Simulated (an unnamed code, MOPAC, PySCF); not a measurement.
Noncovalent pair: HCl (SMILES Cl) (first 2 atoms) with H2S (SMILES S); geometry from B3LYP-D3(BJ)/def2-TZVP, rigid monomers moved along the line of their centres of mass till H2···S3 is 2.15 Å.
(charge 0, multiplicity 1):
```xyz
5

Cl    -0.2347     0.3158    -0.7019
H     -0.5117     0.4862     0.5567
S     -0.8626     0.5982     2.6739
H      0.4314     0.3637     2.9482
H     -1.1772    -0.7063     2.7370
```

Counterpoise-corrected where a basis set is named; no monomer relaxation. Rows marked so take none.

Rows in 6-31G* carry no dispersion term and start afresh at each structure (6-31G* with six Cartesian d functions). The state that PM6, PM7 reach isn't checked; PM7 holds dispersion and hydrogen-bond terms.

The values were computed with the unnamed code (Gaussian orbitals); MOPAC for PM6, PM7 (differences of heats of formation); PySCF for 6-31G* rows. Values without a source in brackets are computed.

Question: One of these levels gives -2.6 kJ/mol for the interaction energy. Which?
(A) PM7
(B) PBE/def2-TZVPPD
(C) B3LYP/6-31G* (no counterpoise)
(D) PM6

Answer: A, PM7. The others give 2.2 (PM6), -15.8 (PBE/def2-TZVPPD), -10.7 (B3LYP/6-31G* (no counterpoise))

The unnamed code is a program for electronic structure.
